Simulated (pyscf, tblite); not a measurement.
**Routes from PH₃ + HO–GaH₂**

Candidate steps break at most two bonds and form at most two. Each was searched with GFN2-xTB (tblite) first. Optimised with ωB97X-D3(BJ)/def2-SVP in PySCF. Energies: ωB97M-D3(BJ)/def2-TZVP, kJ/mol, from the separated reactants, singlet surface; ΔG‡ with ideal gas, 1 atm, RRHO with modes under 100 cm⁻¹ raised to 100, one conformer, R ln 2 for chiral ones without a mode under 150 cm⁻¹.

| products | type | ΔE‡ | ΔE | ΔG‡ 298 K | ΔG‡ 900 K | ν‡ (cm⁻¹) |
|---|---|---|---|---|---|---|
| HO–PH₂ + GaH₃ | four-centre exchange | 146.3 | +84.9 | 195.0 | 287.4 | 602i |
| HO–GaH–PH₂ + H₂ | four-centre exchange | 155.0 | -20.6 | 190.9 | 270.9 | 1476i |

Row 1: On the product side the descent ends in an adduct with a Ga–O contact, 61.3 kJ/mol under the separated species and 109.4 kJ/mol under the saddle at ωB97X-D3(BJ)/def2-TZVP. Row 2: On the reactant side the descent ends in an adduct with a Ga–P contact, 55.1 kJ/mol under the separated species and 188.1 kJ/mol under the saddle at ωB97X-D3(BJ)/def2-TZVP. 

Candidates for which no direct saddle was found, with how the search ended (this doesn't prove that none exists):
- H₂P–O–GaH₂ + H₂: search ended on a saddle between other species

Plain bond fissions and candidates not yet searched are not listed, and one of them may be faster. Each barrier is that of the saddle found; lower ones may exist. Elements up to Kr have no core potential and no relativistic terms here.
